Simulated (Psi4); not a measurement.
# CH6N2 (methylhydrazine): M06-2X/cc-pVDZ

What is the energy change on altering one bond length of CH6N2 (methylhydrazine) at M06-2X/cc-pVDZ? 

The calculation is run with Psi4 1.11.

### Step 1. The molecule

CH6N2 has 9 atoms, charge 0, and is taken as a singlet. SMILES: `CNN`. The shape is that of a PBE0-D4/def2-TZVP optimisation. This is one conformer, not always the lowest.

Bond lengths: C1–N2 1.445 Å, N2–N3 1.412 Å, C1–H4 1.102 Å, C1–H5 1.093 Å, C1–H6 1.091 Å, N2–H7 1.015 Å, N3–H8 1.017 Å, N3–H9 1.011 Å. Some angles: C1–N2–N3 110.6°, C1–N2–H7 109.7°, N3–N2–H7 111.5°, N2–C1–H4 114.0°, N2–C1–H5 108.8°, N2–C1–H6 109.0°, N2–N3–H8 112.5°, N2–N3–H9 108.7°, H4–C1–H5 108.3°, H4–C1–H6 107.9°.

### Step 2. The energy at M06-2X/cc-pVDZ

job.inp

```
memory 1.6 GB

molecule mol {
  0 1
  C     -0.632300     0.772800    -0.416900
  N      0.617000     0.174400    -0.007000
  N      0.386900    -0.878100     0.905200
  H     -1.339400     0.063700    -0.877000
  H     -0.423200     1.566400    -1.138500
  H     -1.118900     1.213000     0.454700
  H      1.126500    -0.146800    -0.824300
  H      0.164900    -1.755100     0.439600
  H      1.218500    -1.010300     1.464200
  units angstrom
  symmetry c1
}

set reference rks
set puream true
set e_convergence 1e-09
set d_convergence 1e-08
set scf_type pk
set dft_radial_points 99
set dft_spherical_points 590

E, wfn = energy('m06-2x/cc-pVDZ', return_wfn=True)
oeprop(wfn, 'MULLIKEN_CHARGES', 'MAYER_INDICES', 'WIBERG_LOWDIN_INDICES')
print_variables()
```

Launch:

```console
$ psi4 -n 1 job.inp job.out
```

job.out:

```text
[...]
  Running in c1 symmetry.
[...]
  Nuclear repulsion =   84.563479744097521
[...]
  Multiplicity = 1
[...]
  Nalpha       = 13
  Nbeta        = 13
[...]
    Number of basis functions: 72
[...]
   @RKS iter   1:  -150.92792127204311   -2.63109e-01   8.17454e-03 DIIS/ADIIS
[...]
   @RKS iter  11:  -151.10341968075014   -4.80327e-12   4.25453e-09 DIIS
[...]
    Orbital Energies [Eh]
    ---------------------
    Doubly Occupied:
       1A    -14.755674     2A    -14.751878     3A    -10.552856
       4A     -1.063072     5A     -0.870270     6A     -0.721839
       7A     -0.579998     8A     -0.557439     9A     -0.500076
      10A     -0.453399    11A     -0.431165    12A     -0.310539
      13A     -0.283475
[...]
  @RKS Final Energy:  -151.10341968075014
   => Energetics <=
    Nuclear Repulsion Energy =             84.5634797440975206
    One-Electron Energy =                -371.1372092693528657
    Two-Electron Energy =                 145.8205152162940408
    DFT Exchange-Correlation Energy =     -10.3502053717888600
    Empirical Dispersion Energy =           0.0000000000000000
    VV10 Nonlocal Energy =                  0.0000000000000000
    Total Energy =                       -151.1034196807501360
[...]
 Multipole Moments:
 ------------------------------------------------------------------------------------
     Multipole            Electronic (a.u.)      Nuclear  (a.u.)        Total (a.u.)
 ------------------------------------------------------------------------------------
 L = 1.  Multiply by 2.5417464519 to convert [e a0] to [Debye]
 Dipole X            :          1.3302158           -1.0950102            0.2352056
 Dipole Y            :         -0.5144375            0.0165727           -0.4978647
 Dipole Z            :          0.8303045           -1.3188372           -0.4885328
 Magnitude           :                                                    0.7361082
[...]
  Mulliken Charges: (a.u.)
   Center  Symbol    Alpha    Beta     Spin     Total
       1     C     2.98315  2.98315  0.00000  0.03370
       2     N     3.61806  3.61806  0.00000 -0.23612
       3     N     3.57959  3.57959  0.00000 -0.15918
       4     H     0.49625  0.49625  0.00000  0.00749
       5     H     0.48505  0.48505  0.00000  0.02990
       6     H     0.47646  0.47646  0.00000  0.04708
       7     H     0.45554  0.45554  0.00000  0.08893
       8     H     0.45673  0.45673  0.00000  0.08654
       9     H     0.44917  0.44917  0.00000  0.10166
   Total alpha = 13.00000, Total beta = 13.00000, Total charge = -0.00000
[...]
```

Run time: 24 s. Hardware: 1 thread of Intel Xeon 6975P-C (Granite Rapids), shared host; peak memory 1.1 GiB.

### Step 3. The distorted shape at the same level

ch6n2.py

```python
import psi4

psi4.set_memory(1600000000)
psi4.set_num_threads(1)
psi4.core.set_output_file('psi4.out', False)

m = psi4.geometry("""
C     -0.98510100     2.28907628    -0.34787212
N      1.37573385     1.15826416     0.42672662
N      0.94090787    -0.83067258     2.15053479
H     -2.32132634     0.94907148    -1.21733511
H     -0.58995927     3.78876293    -1.71149849
H     -1.90464173     3.12093372     1.29921317
H      2.33854931     0.55128413    -1.11774655
H      0.31161584    -3.31665832     0.83072360
H      2.51240411    -1.08049438     3.20689169
units au
symmetry c1
""")

options = {'basis': 'cc-pVDZ', 'puream': True, 'e_convergence': 1e-09, 'd_convergence': 1e-08, 'scf_type': 'pk', 'dft_radial_points': 99, 'dft_spherical_points': 590}
psi4.set_options(options)

energy_value, wavefunction = psi4.energy("m06-2x", molecule=m, return_wfn=True)
psi4.oeprop(wavefunction, "LOWDIN_CHARGES", "QUADRUPOLE", "MULLIKEN_CHARGES", title="M06-2X")
print(f'total energy {energy_value:.8f} hartree = {energy_value * 27.211386:.5f} eV')
```

Launch:

```console
$ python ch6n2.py
```

psi4.out (excerpt; [...] marks lines left out):

```text
[...]
  Running in c1 symmetry.
[...]
  Nuclear repulsion =   82.793322992066848
[...]
  Multiplicity = 1
[...]
  Nalpha       = 13
  Nbeta        = 13
[...]
    Number of basis functions: 72
[...]
   @RKS iter   1:  -150.81831726820940   -3.81762e-01   8.42422e-03 ADIIS/DIIS
[...]
   @RKS iter  12:  -151.02899365630498   -5.31486e-12   5.11000e-09 DIIS
[...]
  @RKS Final Energy:  -151.02899365630498
   => Energetics <=
    Nuclear Repulsion Energy =             82.7933229920668481
    One-Electron Energy =                -367.4923613061519063
    Two-Electron Energy =                 143.9536371381346953
    DFT Exchange-Correlation Energy =     -10.2835924803546135
    Empirical Dispersion Energy =           0.0000000000000000
    VV10 Nonlocal Energy =                  0.0000000000000000
    Total Energy =                       -151.0289936563049764
[...]
 Multipole Moments:
 ------------------------------------------------------------------------------------
     Multipole            Electronic (a.u.)      Nuclear  (a.u.)        Total (a.u.)
 ------------------------------------------------------------------------------------
 L = 1.  Multiply by 2.5417464519 to convert [e a0] to [Debye]
 Dipole X            :          1.4891700           -1.1854257            0.3037442
 Dipole Y            :          0.1989181           -0.3406089           -0.1416908
 Dipole Z            :          0.9886005           -1.5084650           -0.5198645
 Magnitude           :                                                    0.6185434
 L = 2.  Multiply by 1.3450342976 to convert [e a0^2] to [Debye ang]
 Quadrupole XX       :        -56.5951190           42.2001348          -14.3949842
 Quadrupole XY       :         27.2331033          -28.8835432           -1.6504400
[...]
  Mulliken Charges: (a.u.)
   Center  Symbol    Alpha    Beta     Spin     Total
       1     C     2.98280  2.98280  0.00000  0.03441
       2     N     3.59547  3.59547  0.00000 -0.19094
       3     N     3.61729  3.61729  0.00000 -0.23458
       4     H     0.49018  0.49018  0.00000  0.01963
       5     H     0.48321  0.48321  0.00000  0.03358
       6     H     0.47410  0.47410  0.00000  0.05181
       7     H     0.44711  0.44711  0.00000  0.10578
       8     H     0.47353  0.47353  0.00000  0.05293
       9     H     0.43631  0.43631  0.00000  0.12738
   Total alpha = 13.00000, Total beta = 13.00000, Total charge = -0.00000
[...]
```

On the terminal:

```text
total energy -151.02899366 hartree = -4109.70824 eV
```

Wall time 26 s (1 thread of Intel Xeon 6975P-C (Granite Rapids), shared host); peak memory 1.1 GiB.

### Step 4. What came out

Level: M06-2X/cc-pVDZ.

| quantity | value |
| --- | --- |
| first shape: total energy | -151.10342 Eh |
| first shape: dipole moment | 1.87 D |
| first shape: HOMO energy | -7.71 eV |
| first shape: LUMO energy | 2.62 eV |
| first shape: HOMO–LUMO gap | 10.33 eV |
| distorted shape: total energy | -151.02899 Eh |
| distorted shape: dipole moment | 1.57 D |
| distorted shape: HOMO energy | -7.74 eV |
| distorted shape: LUMO energy | 0.57 eV |
| distorted shape: HOMO–LUMO gap | 8.32 eV |
| energy change with the N3–H8 bond stretched from 1.017 to 1.526 Å | 2.025 eV |

**Reading.** With the N3–H8 bond stretched from 1.017 to 1.526 Å the energy rises by 2.03 eV (47 kcal/mol). The first shape isn't relaxed at this level, so the change isn't measured from a minimum.
